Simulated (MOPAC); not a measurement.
# PM6-DH+ run of C2H7P (dimethylphosphine)

What is the vertical ionisation energy of C2H7P (dimethylphosphine) at PM6-DH+? 

The calculation is run with MOPAC 23.2.5.

4 further runs of the same task are left out: 4 set aside as unsound or not needed.

## (1) The structure to begin with

C2H7P: 10 atoms, total charge 0, spin state singlet. As SMILES, `CPC`. The shape was relaxed beforehand at PM6-DH+.

Bond lengths: C1–P2 1.909 Å, P2–C3 1.909 Å, C1–H4 1.091 Å, C1–H5 1.095 Å, C1–H6 1.095 Å, P2–H7 1.455 Å, C3–H8 1.095 Å, C3–H9 1.095 Å, C3–H10 1.091 Å. Some angles: C1–P2–C3 102.6°, C1–P2–H7 100.4°, C3–P2–H7 100.4°, P2–C1–H4 112.6°, P2–C1–H5 109.8°, P2–C1–H6 109.8°, P2–C3–H8 109.8°, P2–C3–H9 109.8°, P2–C3–H10 112.6°, H4–C1–H5 108.6°.

## (2) The harmonic vibrations at PM6-DH+

File c2h7p.mop:

```
THERMO FORCE PM6-DH+ AUX(PRECISION=6) THREADS=1
frequencies of C2H7P
CPC
C     -0.998881 1     0.604729 1    -0.956793 1
P      0.652372 1     0.853317 1    -0.031475 1
C      0.686680 1    -0.633132 1     1.165973 1
H     -1.108164 1    -0.405301 1    -1.355440 1
H     -1.070950 1     1.316953 1    -1.784821 1
H     -1.836804 1     0.797014 1    -0.278284 1
H      1.592481 1     0.397040 1    -1.044474 1
H     -0.077321 1    -0.503305 1     1.939897 1
H      1.659855 1    -0.685343 1     1.664358 1
H      0.502353 1    -1.582912 1     0.661085 1
```

On the command line:

```bash
$ mopac c2h7p.mop
```

c2h7p.out:

```text
MOPAC v23.2.5
PM6-DH+ CALCULATION RESULTS
[...]
           Empirical Formula: C2 H7 P  =    10 atoms
      MOLECULAR POINT GROUP   :   Cs
[...]
 DIPOLE           X         Y         Z       TOTAL
 POINT-CHG.     0.249    -0.310    -0.203     0.447
 HYBRID        -1.007     1.256     1.330     2.088
 SUM           -0.758     0.946     1.127     1.655
          GRADIENT NORM =   0.07090
[...]
          ZERO POINT ENERGY      49.187 KCAL/MOL
[...]
 FREQUENCY           110.92         C  1 -- H  4         +16.4% (351.8%)      2.4%
[...]
 FREQUENCY           119.61         C  3 -- H  9         +16.9% (330.9%)      0.5%
[...]
 FREQUENCY          2711.07         C  1 -- H  4         +30.8% ( 57.1%)     99.1%
[...]
 FREQUENCY          2744.83         P  2 -- H  7         +98.5% ( 99.4%)    100.0%
[...]
 FREQUENCY          2797.30         C  3 -- H  8         +17.1% ( 39.7%)     96.2%
[...]
 FREQUENCY          2801.26         C  1 -- H  6         +17.5% ( 40.2%)     96.1%
[...]
   TEMP. (K)   PARTITION FUNCTION   H.O.F.    ENTHALPY  HEAT CAPACITY ENTROPY
                                   KCAL/MOL   CAL/MOLE    CAL/K/MOL  CAL/K/MOL
 298.00  VIB.     0.9015D+01                  1544.1916    10.8821     9.5515
         ROT.     0.3851D+05                   888.2803     2.9808    23.9628
         INT.     0.3471D+06                  2432.4719    13.8630    33.5143
         TRA.     0.4726D+27                  1480.4672     4.9680    38.2933
         TOT.                      -18.202    3912.9391    18.8310    71.8076
 200.00  VIB.     0.3844D+01                   696.3817     6.6403     6.1579
         ROT.     0.2117D+05                   596.1613     2.9808    22.7741
[...]
           FORCE CONSTANT IN CARTESIAN COORDINATES (Millidynes/A)
    ATOM   CHEMICAL       X               Y               Z
   NUMBER   SYMBOL  FORCE CONSTANT  FORCE CONSTANT  FORCE CONSTANT
      1       C        5.222739        6.096352        6.044164
      2       P        4.626340        4.477070        5.099534
      3       C        6.053149        5.265940        6.044164
      4       H        1.239443        1.779350        2.369154
      5       H        1.149023        3.645474        0.593878
      6       H        1.154626        0.899150        3.349655
      7       H        0.556474        0.614743        3.949518
      8       H        0.737242        1.316519        3.349669
      9       H        4.031604        0.762918        0.593852
     10       H        1.402073        1.616710        2.369164
[...]
 * JOB ENDED NORMALLY *
[...]
```

Run time: 0.12 s. Hardware: 1 thread of Arm Neoverse V2, shared host.

## (3) The doublet cation: the energy at PM6-DH+

File input.mop:

```
PM6-DH+ UHF 1SCF DISP CHARGE=1 DOUBLET AUX(PRECISION=9) THREADS=1


C     -0.998881 1     0.604729 1    -0.956793 1
P      0.652372 1     0.853317 1    -0.031475 1
C      0.686680 1    -0.633132 1     1.165973 1
H     -1.108164 1    -0.405301 1    -1.355440 1
H     -1.070950 1     1.316953 1    -1.784821 1
H     -1.836804 1     0.797014 1    -0.278284 1
H      1.592481 1     0.397040 1    -1.044474 1
H     -0.077321 1    -0.503305 1     1.939897 1
H      1.659855 1    -0.685343 1     1.664358 1
H      0.502353 1    -1.582912 1     0.661085 1
```

On the command line:

```bash
$ mopac input.mop
```

input.out:

```text
MOPAC v23.2.5
PM6-DH+ CALCULATION RESULTS
[...]
           Empirical Formula: C2 H7 P  =    10 atoms
      MOLECULAR POINT GROUP   :   Cs
[...]
     SCF FIELD WAS ACHIEVED
[...]
                              SUM =        181.17076 KCAL/MOL = FINAL HEAT OF FORMATION
          TOTAL ENERGY            =       -474.84540 EV
          ELECTRONIC ENERGY       =      -1501.30860 EV
          CORE-CORE REPULSION     =       1026.46320 EV
          COSMO AREA              =        106.55 SQUARE ANGSTROMS
          COSMO VOLUME            =         91.19 CUBIC ANGSTROMS
          IONIZATION POTENTIAL    =         16.396637 EV
          ALPHA SOMO LUMO (EV)    =        -16.397 -3.525
          BETA  SOMO LUMO (EV)    =        -17.866 -8.322
          NO. OF ALPHA ELECTRONS  =         10
          NO. OF BETA  ELECTRONS  =          9
          MOLECULAR WEIGHT        =         62.0511         POINT GROUP:  Cs
[...]
                             CARTESIAN COORDINATES
   1    C       -0.998881000     0.604729000    -0.956793000
   2    P        0.652372000     0.853317000    -0.031475000
   3    C        0.686680000    -0.633132000     1.165973000
   4    H       -1.108164000    -0.405301000    -1.355440000
   5    H       -1.070950000     1.316953000    -1.784821000
   6    H       -1.836804000     0.797014000    -0.278284000
   7    H        1.592481000     0.397040000    -1.044474000
   8    H       -0.077321000    -0.503305000     1.939897000
   9    H        1.659855000    -0.685343000     1.664358000
  10    H        0.502353000    -1.582912000     0.661085000
           Empirical Formula: C2 H7 P  =    10 atoms
[...]
              NET ATOMIC CHARGES AND DIPOLE CONTRIBUTIONS
  ATOM NO.   TYPE          CHARGE      No. of ELECS.   s-Pop       p-Pop       d-Pop
    1          C          -0.638841        4.6388     1.11372     3.52512
    2          P           0.831145        4.1689     1.42997     2.70421     0.03467
    3          C          -0.638820        4.6388     1.11373     3.52509
    4          H           0.235225        0.7648     0.76478
    5          H           0.221480        0.7785     0.77852
    6          H           0.222007        0.7780     0.77799
    7          H           0.089090        0.9109     0.91091
    8          H           0.221988        0.7780     0.77801
    9          H           0.221507        0.7785     0.77849
   10          H           0.235219        0.7648     0.76478
 DIPOLE           X         Y         Z       TOTAL
 POINT-CHG.     0.898     0.435    -0.459     1.098
 HYBRID        -0.014     0.116     0.079     0.141
 SUM            0.884     0.551    -0.380     1.109
[...]
                    (S**2)  =    0.751115
[...]
 * JOB ENDED NORMALLY *
[...]
```

Wall time 0.04 s (1 thread of Arm Neoverse V2, shared host).

## (4) Results

At PM6-DH+:

| quantity | value |
| --- | --- |
| run 2, PM6-DH+: heat of formation | -18.2 kcal/mol |
| run 2, PM6-DH+: lowest harmonic wavenumber | 111 cm⁻¹ |
| run 2, PM6-DH+: highest harmonic wavenumber | 2801 cm⁻¹ |
| run 2, PM6-DH+: zero-point energy | 205.8 kJ/mol |
| doublet cation: total energy | -17.45025 Eh |
| doublet cation: HOMO energy (over α and β) | -16.40 eV |
| doublet cation: LUMO energy (over α and β) | -8.32 eV |
| doublet cation: dispersion energy | -1.12 kJ/mol |
| doublet cation: heat of formation | 181.2 kcal/mol |
| doublet cation: ⟨S²⟩ | 0.751 |
| vertical ionisation energy (to the doublet cation) | 8.646 eV |

**Reading.** The vertical ionisation energy comes to 8.65 eV (199 kcal/mol). All 24 modes (run 2, PM6-DH+) are real, so the shape is a minimum at this level.
